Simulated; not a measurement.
Species: sum formula SiOF3, net charge 0, doublet state. It need not be the lowest isomer of its formula. 
Structure (B3LYP-D3(BJ)/def2-TZVP minimum search):
```
Si
F 1 1.5703
F 1 1.5707 2 110.36
F 1 1.5707 2 110.36 3 118.49
O 1 1.6536 2 105.57 3 -120.75
```
Charge 0, spin multiplicity 2.


Property: enthalpy of formation at 298 K (from the atomisation energy, B3LYP-D3(BJ)/def2-TZVP harmonic zero-point and thermal terms from the program, and the atoms' enthalpies of formation in the G2/97 table, which holds older values for B and Si; no spin-orbit terms, and no core term in the frozen-core levels), in kcal/mol. Correlated levels leave the core frozen unless marked. UHF or UKS for open shells. Spin-orbit coupling is left out. Non-relativistic unless marked X2C. The coupled-cluster limit lacks core correlation, which all-electron functionals hold. Basis-set limits of correlation are two-point, X^-3; Hartree-Fock from the larger set (for Q and 5 zeta extrapolated as (X+1)exp(-9√X)).

```
level                                        program  enthalpy of formation at 298 K (kcal/mol)  minus last row
------------------------------------  --------------  -----------------------------------------  --------------
BLYP-D4/def2-TZVPD                   unnamed + dftd4                                     -290.5             8.9
B3LYP/def2-TZVPD                             unnamed                                     -281.3            18.1
BHLYP-D4/def2-TZVPD                  unnamed + dftd4                                     -263.1            36.3
wB97M-V/def2-TZVPD                           unnamed                                     -291.5             7.9
B2GP-PLYP-D3(BJ)/def2-TZVPD          unnamed + dftd3                                     -288.1            11.3
PBE-QIDH/def2-TZVPD                          unnamed                                     -284.2            15.2
MP2/STO-3G                                   unnamed                                      -64.3           235.1
MP2/cc-pV(D+d)Z                              unnamed                                     -248.4            51.0
SCS-MP2/cc-pwCVTZ                            unnamed                                     -293.8             5.6
CCSD/cc-pV(T+d)Z                             unnamed                                     -267.8            31.6
CCSD(T)/6-31G*                               unnamed                                     -252.9            46.5
CCSD(T)/cc-pVTZ                              unnamed                                     -270.3            29.1
CCSD(T)/cc-pV(Q+d)Z                          unnamed                                     -291.4             8.0
X2C-CCSD(T)/cc-pVTZ-DK                       unnamed                                     -268.5            30.9
CCSD(T)/CBS(cc-pV(Q+d)Z,cc-pV(5+d)Z)         unnamed                                     -299.4             0.0
```
